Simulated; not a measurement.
**Molecular dynamics of CH$_{9}$PSi**

input.yaml

```yaml
crystal:
  periodic: [false, false, false]
  atoms:
    - { symbol: Si, position_ang: [-0.305124, -0.003169, 0.142734] }
    - { symbol: C, position_ang: [0.199076, 0.133039, 2.30157] }
    - { symbol: H, position_ang: [-0.423729, 0.225143, 3.208604] }
    - { symbol: H, position_ang: [0.711962, -0.838296, 2.312789] }
    - { symbol: H, position_ang: [0.907694, 0.970264, 2.253361] }
    - { symbol: H, position_ang: [1.195588, -0.112642, 0.000957] }
    - { symbol: H, position_ang: [-0.630395, 1.203091, -0.665534] }
    - { symbol: H, position_ang: [-0.81016, -1.339227, -0.25326] }
    - { symbol: P, position_ang: [-2.864672, 0.50202, 1.151418] }
    - { symbol: H, position_ang: [-3.13515, 0.204018, -0.219717] }
    - { symbol: H, position_ang: [-3.094974, -0.851629, 1.568153] }
    - { symbol: H, position_ang: [-0.966216, 0.290386, 1.656325] }
basis:
  gaussian: { orbitals: def2-SVP }
hamiltonian:
  xc: b3lyp
  dispersion: d4
md:
  timestep: 0.5
  n_steps: 200
  ensemble: nve
  temperature: 100.0
  initial_velocities: maxwell_boltzmann
  seed: 4814
```

Command:

```bash
$ dft run input.yaml --threads 2 --pin off --max-ram 3072MiB --backend cpu --events-out ev --progress --plain --runs-dir out
```

It starts at the highest image of a converged band. Of that band: Beside the main top the profile has a ripple of under 15 meV (maxima at images 4, 8), which may be a very shallow well or noise. A structure lower than the first end lies on the path between it and the top, so the climb from that side starts below the end, which may itself be a saddle point or a shallow side well. Neighbouring images differ by up to 2.9 eV, so the band resolves the path poorly. A vibrational analysis at the climbing image gives one clearly imaginary mode, 1411i cm⁻¹: a first-order saddle point.

Output, in part (step lines, the closing report, with atoms numbered from 0):

```
md step     0: t =     0.00 fs  T =   100.0 K  F+E_penalty+E_count = -18341.97136188 eV  E_kin = 0.129260 eV  conserved = -18341.84210188 eV  (25 SCF iters)
md step     1: t =     0.50 fs  T =    98.1 K  F+E_penalty+E_count = -18341.96883441 eV  E_kin = 0.126766 eV  conserved = -18341.84206842 eV  (23 SCF iters)
md step     2: t =     1.00 fs  T =    92.8 K  F+E_penalty+E_count = -18341.96191546 eV  E_kin = 0.119935 eV  conserved = -18341.84198029 eV  (23 SCF iters)
md step     3: t =     1.50 fs  T =    85.2 K  F+E_penalty+E_count = -18341.95199101 eV  E_kin = 0.110131 eV  conserved = -18341.84185952 eV  (23 SCF iters)
md step     4: t =     2.00 fs  T =    76.8 K  F+E_penalty+E_count = -18341.94096574 eV  E_kin = 0.099232 eV  conserved = -18341.84173423 eV  (23 SCF iters)
md step     5: t =     2.50 fs  T =    69.0 K  F+E_penalty+E_count = -18341.93081738 eV  E_kin = 0.089185 eV  conserved = -18341.84163196 eV  (23 SCF iters)
md step     6: t =     3.00 fs  T =    63.1 K  F+E_penalty+E_count = -18341.92316092 eV  E_kin = 0.081587 eV  conserved = -18341.84157382 eV  (23 SCF iters)
md step     7: t =     3.50 fs  T =    59.8 K  F+E_penalty+E_count = -18341.91891496 eV  E_kin = 0.077345 eV  conserved = -18341.84157011 eV  (23 SCF iters)
[... lines left out ...]
Total energy: -18344.75010103 eV, -674.1571316945 hartree
Atom 0 at     0.986571    -0.189577     0.090209 Å, force    -0.925596    -0.332421    -0.658490 eV/Å
Atom 1 at     1.494258    -0.098705     1.883009 Å, force     0.656977     0.229139    -0.394477 eV/Å
Atom 2 at     0.571951     0.373085     2.256838 Å, force     0.256171    -0.274683     0.928996 eV/Å
Atom 3 at     1.837821    -1.044499     2.336239 Å, force    -0.802680    -0.060167     0.096206 eV/Å
Atom 4 at     2.363678     0.561081     2.038004 Å, force    -0.223068     0.352026    -0.110421 eV/Å
Atom 5 at     1.903101    -0.906269    -0.838720 Å, force     0.049611    -0.095873     0.024539 eV/Å
Atom 6 at     0.719464     1.159619    -0.464380 Å, force     0.301894     0.341858     0.021603 eV/Å
Atom 7 at    -0.434076    -0.761526     0.001086 Å, force     0.671606    -0.156331     0.096352 eV/Å
Atom 8 at    -4.562162     0.693705     1.308631 Å, force     0.245195     0.957690     1.587421 eV/Å
Atom 9 at    -3.320409     1.464129     1.484348 Å, force    -0.747500    -0.103681    -0.213452 eV/Å
Atom 10 at    -3.944156    -0.314128     2.103361 Å, force    -0.142004    -0.371406    -0.034828 eV/Å
Atom 11 at    -5.204688     1.284645     2.564957 Å, force     0.659394    -0.486151    -1.343449 eV/Å
Dipole moment:     0.191182     0.005173     0.279296 e Å
```

The steps, from the saved trajectory:

```
time (fs)  T (K)  potential energy less start (eV)  conserved less start (meV/atom)
        0    100                             0.000                             0.00
        3     63                             0.048                             0.04
        6     67                             0.043                             0.02
        9     59                             0.053                             0.03
       12     78                             0.028                             0.04
       15    170                            -0.090                             0.07
       18    547                            -0.576                             0.15
       21   1125                            -1.336                            -0.97
       24   1113                            -1.316                            -0.56
       27   1280                            -1.527                            -0.09
       30   1015                            -1.180                             0.20
       33   1847                            -2.267                            -0.73
       36   1308                            -1.553                             0.72
       39   1854                            -2.272                            -0.33
       42   1311                            -1.564                             0.16
       45   1748                            -2.131                            -0.01
       48   2153                            -2.663                            -0.76
       51   1970                            -2.421                            -0.31
       54   2173                            -2.680                            -0.10
       57   1786                            -2.178                             0.08
       60   1975                            -2.423                             0.02
       63   2262                            -2.802                            -0.60
       66   1817                            -2.217                             0.20
       69   2192                            -2.707                            -0.23
       72   1689                            -2.053                             0.08
       75   1753                            -2.136                             0.10
       78   2333                            -2.891                            -0.43
       81   1790                            -2.177                             0.64
       84   2355                            -2.920                            -0.50
       87   1730                            -2.105                             0.11
       90   1683                            -2.045                             0.09
       93   2245                            -2.776                            -0.27
       96   1854                            -2.264                             0.32
       99   2321                            -2.878                            -0.61
```

All steps were run. The conserved energy stayed within 1.1 meV per atom of its start (net change -0.27 meV per atom), so the integration is sound. The kinetic energy rose, since the run started high on the potential surface and went downhill. It ends in pieces (CH6Si + H3P), so much of that is their flight and rotation, not heat. A run of 0.1 ps of so small a system gives no equilibrium averages. The orbitals stay closed-shell, which can raise the energy where a bond breaks towards radicals; this wasn't checked here.

Between its relaxed ends the band would form Si1–P9, C2–H12 and break Si1–C2, P9–H12. These pairs go: Si1–P9 2.80 → 5.75 Å, C2–H12 1.34 → 6.87 Å, Si1–C2 2.22 → 1.87 Å, P9–H12 1.98 → 1.53 Å. In the last frame they stand as before the step (other bonds may differ from the relaxed reactants and products). These pairs come and go: their bonding changes 9 times, last at 92 of 100 fs, so the outcome isn't settled. Also parted: Si1–H12 1.68 → 6.83 Å. It ends as CH6Si + H3P. Pairs count as bonded within 1.25 times the sum of covalent radii (0.12 Å more for H–H).

Last frame:

```xyz
12
Properties=species:S:1:pos:R:3
Si 0.987 -0.190 0.090
C 1.494 -0.099 1.883
H 0.572 0.373 2.257
H 1.838 -1.044 2.336
H 2.364 0.561 2.038
H 1.903 -0.906 -0.839
H 0.720 1.160 -0.464
H -0.434 -0.761 0.001
P -4.562 0.694 1.309
H -3.320 1.464 1.484
H -3.944 -0.314 2.103
H -5.205 1.285 2.565
```

Run time: 4.8 min on 2 threads of Arm Neoverse V2, on a shared host, peak memory 0.18 GiB.
